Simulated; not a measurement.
## A relaxation, step by step

CH₃FO₂, singlet, PBE0-D4/def2-TZVP. Settings:

```yaml
hamiltonian: {xc: pbe0, dispersion: d4}
relax: {f_tol: 0.005, max_steps: 200}
```

Start, a step off a saddle point along its unstable mode:

H1  (0.021, -0.896, -0.591)
O2  (0.497, -0.428, -0.886)
C3  (0.496, 0.701, -0.173)
H4  (1.169, 1.498, -0.506)
O5  (-0.187, 0.881, 0.787)
H6  (-0.900, -0.493, 0.806)
F7  (-1.096, -1.262, 0.564)
(Å)

```csv
step,energy less the last (meV),largest force component (eV/Å)
1,3559.7,20.164
2,40.4,1.384
3,5.2,0.362
4,2.0,0.258
5,0.1,0.023
6,0.1,0.019
7,0.1,0.017
8,0.0,0.026
9,0.0,0.017
10,0.0,0.005
11,0.0,0.002
```

Step 3, positions (Å) and forces (eV/Å):

```csv
atom,x,y,z,Fx,Fy,Fz
H1,-0.009,-0.981,-0.608,-0.032,-0.095,-0.020
O2,0.618,-0.315,-0.965,0.098,0.294,0.064
C3,0.548,0.756,-0.203,-0.048,-0.088,0.004
H4,1.221,1.555,-0.535,0.044,-0.059,-0.092
O5,-0.168,0.884,0.766,-0.019,-0.039,-0.001
H6,-0.996,-0.509,0.915,0.095,0.350,0.103
F7,-1.213,-1.390,0.629,-0.137,-0.362,-0.058
```

Step 7, positions (Å) and forces (eV/Å):

```csv
atom,x,y,z,Fx,Fy,Fz
H1,0.003,-0.986,-0.627,0.013,0.005,-0.012
O2,0.625,-0.305,-0.968,-0.013,-0.005,0.008
C3,0.545,0.756,-0.200,0.007,-0.005,0.002
H4,1.220,1.551,-0.535,-0.003,0.002,0.000
O5,-0.175,0.874,0.768,0.002,0.007,-0.003
H6,-0.990,-0.499,0.914,-0.007,-0.017,-0.001
F7,-1.228,-1.391,0.648,0.001,0.013,0.007
```

Step 8, positions (Å) and forces (eV/Å):

| atom | x | y | z | Fx | Fy | Fz |
| --- | --- | --- | --- | --- | --- | --- |
| H1 | 0.006 | -0.987 | -0.629 | 0.002 | 0.002 | -0.001 |
| O2 | 0.626 | -0.304 | -0.968 | 0.006 | -0.011 | -0.003 |
| C3 | 0.547 | 0.756 | -0.200 | -0.026 | 0.016 | -0.005 |
| H4 | 1.219 | 1.553 | -0.536 | 0.010 | -0.005 | 0.002 |
| O5 | -0.174 | 0.874 | 0.767 | 0.007 | -0.002 | 0.007 |
| H6 | -0.992 | -0.500 | 0.916 | -0.006 | -0.025 | -0.008 |
| F7 | -1.231 | -1.392 | 0.650 | 0.007 | 0.025 | 0.007 |

Last step (11):

```
7
angstrom
H 0.0061 -0.9866 -0.6295
O 0.6263 -0.3038 -0.9686
C 0.5457 0.7566 -0.2002
H 1.2204 1.5520 -0.5358
O -0.1743 0.8745 0.7674
H -0.9928 -0.5007 0.9162
F -1.2315 -1.3921 0.6505
```

The run took about 25 s on 2 CPU threads of an Arm Neoverse V1 (shared host).
